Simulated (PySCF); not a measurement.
# Frontier levels across methods

Species: C3H2ClF.
Cartesian coordinates in Å at the PBE0-D3(BJ)/def2-SVP level; atoms count from 1:
```xyz
7
C3H2ClF angstrom
C      1.4603    0.0301    0.9812
C      0.4799    0.0193    0.2742
C     -0.6759   -0.0130   -0.6102
F     -0.8871    1.1913   -1.1845
Cl    -2.1386   -0.5000    0.2963
H      2.3257    0.0420    1.6191
H     -0.5457   -0.7645   -1.4044
```

Basis pcSseg-2 throughout (PySCF), one geometry. Geometry: PBE0-D3(BJ)/def2-SVP; no solvent, vibrations or thermal averaging.

Q: How do the orbital energies, the gap and the dipole change with the method?

A: 
```json
{"method": "BLYP", "kind": "GGA", "HOMO (eV)": "-7.18", "LUMO (eV)": "-1.58", "gap (eV)": "5.60", "μ (D)": "1.97", "SCF cycles": "16"}
{"method": "B97-D", "kind": "GGA", "HOMO (eV)": "-7.30", "LUMO (eV)": "-1.61", "gap (eV)": "5.69", "μ (D)": "1.99", "SCF cycles": "16"}
{"method": "OPBE", "kind": "GGA", "HOMO (eV)": "-7.34", "LUMO (eV)": "-1.61", "gap (eV)": "5.73", "μ (D)": "1.92", "SCF cycles": "16"}
{"method": "PBE", "kind": "GGA", "HOMO (eV)": "-7.35", "LUMO (eV)": "-1.70", "gap (eV)": "5.64", "μ (D)": "1.96", "SCF cycles": "16"}
{"method": "KT2", "kind": "GGA", "HOMO (eV)": "-7.36", "LUMO (eV)": "-1.72", "gap (eV)": "5.65", "μ (D)": "2.01", "SCF cycles": "17"}
{"method": "KT3", "kind": "GGA", "HOMO (eV)": "-7.38", "LUMO (eV)": "-1.70", "gap (eV)": "5.68", "μ (D)": "1.98", "SCF cycles": "17"}
{"method": "BP86", "kind": "GGA", "HOMO (eV)": "-7.43", "LUMO (eV)": "-1.78", "gap (eV)": "5.65", "μ (D)": "1.97", "SCF cycles": "15"}
{"method": "LDA", "kind": "LDA", "HOMO (eV)": "-7.53", "LUMO (eV)": "-1.95", "gap (eV)": "5.58", "μ (D)": "2.01", "SCF cycles": "15"}
{"method": "B97-2", "kind": "global hybrid", "HOMO (eV)": "-8.35", "LUMO (eV)": "-0.73", "gap (eV)": "7.63", "μ (D)": "2.05", "SCF cycles": "14"}
{"method": "B3LYP", "kind": "global hybrid", "HOMO (eV)": "-8.37", "LUMO (eV)": "-0.92", "gap (eV)": "7.45", "μ (D)": "2.06", "SCF cycles": "14"}
{"method": "PBE0", "kind": "global hybrid", "HOMO (eV)": "-8.62", "LUMO (eV)": "-0.67", "gap (eV)": "7.95", "μ (D)": "2.06", "SCF cycles": "14"}
{"method": "mPW1PW91", "kind": "global hybrid", "HOMO (eV)": "-8.64", "LUMO (eV)": "-0.68", "gap (eV)": "7.96", "μ (D)": "2.06", "SCF cycles": "14"}
{"method": "BHandHLYP", "kind": "global hybrid", "HOMO (eV)": "-9.72", "LUMO (eV)": "0.44", "gap (eV)": "10.16", "μ (D)": "2.16", "SCF cycles": "13"}
{"method": "CAM-B3LYP", "kind": "range-separated hybrid", "HOMO (eV)": "-9.99", "LUMO (eV)": "0.46", "gap (eV)": "10.45", "μ (D)": "2.11", "SCF cycles": "13"}
{"method": "wB97X-D", "kind": "range-separated hybrid", "HOMO (eV)": "-10.49", "LUMO (eV)": "1.16", "gap (eV)": "11.64", "μ (D)": "2.08", "SCF cycles": "14"}
{"method": "HF", "kind": "Hartree–Fock", "HOMO (eV)": "-11.40", "LUMO (eV)": "2.62", "gap (eV)": "14.02", "μ (D)": "2.26", "SCF cycles": "12"}
{"method": "LC-wPBE", "kind": "range-separated hybrid", "HOMO (eV)": "-11.44", "LUMO (eV)": "1.68", "gap (eV)": "13.11", "μ (D)": "2.09", "SCF cycles": "14"}
```

The HOMO spans 4.25 eV, from BLYP down to LC-wPBE, and the gap runs from 5.58 eV (LDA) to 14.02 eV (HF). Over the methods BLYP (0 %), B97-D (0 %), OPBE (0 %), PBE (0 %), KT2 (0 %), KT3 (0 %), BP86 (0 %), LDA (0 %), B97-2 (21 %), B3LYP (20 %), PBE0 (25 %), mPW1PW91 (25 %), BHandHLYP (50 %), HF (100 %), a straight line through the gap against the share of exact exchange rises by 0.85 eV for each 10 % (correlation coefficient 0.999). The dipole ranges from 1.92 D (OPBE) to 2.26 D (HF). This basis has no diffuse functions.

The vertical ΔSCF ionisation energy at B3LYP/def2-SVPD is 10.90 eV; −ε(HOMO) comes closest to it with wB97X-D (10.49 eV).

Time and hardware: 17 timed runs behind this (inputs of 7 atoms) took 8 to 56 s of wall time each (median 20 s), on one thread (processor not recorded). Among them: HF/pcSseg-2 NMR shielding, 8 s; BHandHLYP/pcSseg-2 NMR shielding, 15 s; wB97X-D/pcSseg-2 NMR shielding, 20 s; BLYP/pcSseg-2 NMR shielding, 22 s; OPBE/pcSseg-2 NMR shielding, 23 s; TDDFT B3LYP/def2-SVPD, 56 s. The times give a sense of scale, and aren't a controlled comparison.
